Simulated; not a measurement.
**AlO (doublet): trial inputs and their diagnosis**

2 inputs are run for AlO (doublet) as typed; the log has to tell whether the result can be used and what must change.

Program: an electronic-structure code, Gaussian basis. Level of theory: the settings change from run to run. These are calculated values, not measurements.

28 further runs of the same task are left out: 7 for a known fault of the program, 8 that didn't finish, 13 set aside as unsound or not needed.

### 1 The geometry

The geometry is a PBE0/def2-TZVPD stationary point (not a proven minimum) of the parent state, kept for this charge and spin.

2 atoms, charge 0, spin multiplicity 2.

Atoms are counted from 1 here; the program's logs count them from 0.

Bond lengths: Al1–O2 1.657 Å.

### 2 Attempt 1

File in.yaml:

```yaml
crystal:
  periodic: [false, false, false]
  atoms:
    - {symbol: Al, position_ang: [0.000000, 0.000000, 0.000000]}
    - {symbol: O, position_ang: [0.000000, 0.000000, 1.656900]}
basis:
  gaussian: {orbitals: cc-pVDZ}
magnetization: {spin_polarized: false, initial_magnetization: 1}
correlation: {method: sc_nevpt2, electrons: all, active_space: {window: {electrons: 3, orbitals: 3}, states: [{multiplicity: 2, weights: [1, 1]}], root: 5}}
scf: {lower_state_search: light}
```

Started as:

```sh
dft run in.yaml --threads 1 --pin off --events-out ev --progress --plain --max-ram 2393MiB
```

Standard output:

```text
Error: the active space averages no state 5, counted from zero
```

Wall time 0.03 s (1 thread of Intel Xeon 6975P-C, shared host).

What is wrong: The run was refused. The root asked for lies beyond the states averaged. Fix: average more states or name a lower root.

### 3 Attempt 2

File in.yaml:

```yaml
crystal:
  periodic: [false, false, false]
  atoms:
    - {symbol: Al, position_ang: [0.000000, 0.000000, 0.000000]}
    - {symbol: O, position_ang: [0.000000, 0.000000, 1.656900]}
basis:
  gaussian: {orbitals: def2-SVPD}
magnetization: {spin_polarized: false, initial_magnetization: 1}
hamiltonian: {xc: pbe}
correlation: {active_space: {window: {electrons: 3, orbitals: 3}}}
```

Launched as before.

Standard output:

```text
Error: invalid value for `correlation.active_space`: it starts from restricted Hartree–Fock orbitals; set hamiltonian.xc: hf without magnetization.spin_polarized
```

It took 0.03 s on 1 thread of Intel Xeon 6975P-C, shared host.

**Diagnosis.** The run was refused. An active space is asked on a functional's orbitals. Fix: start from Hartree-Fock.

### 4 How the runs ended

```csv
attempt,level,ended,cause,time
1,"NEVPT2(3,3)/cc-pVDZ",refused,the root asked for lies beyond the states averaged,0.03 s
2,"CASSCF(3,3)/def2-SVPD",refused,an active space is asked on a functional's orbitals,0.03 s
```

2 refused.
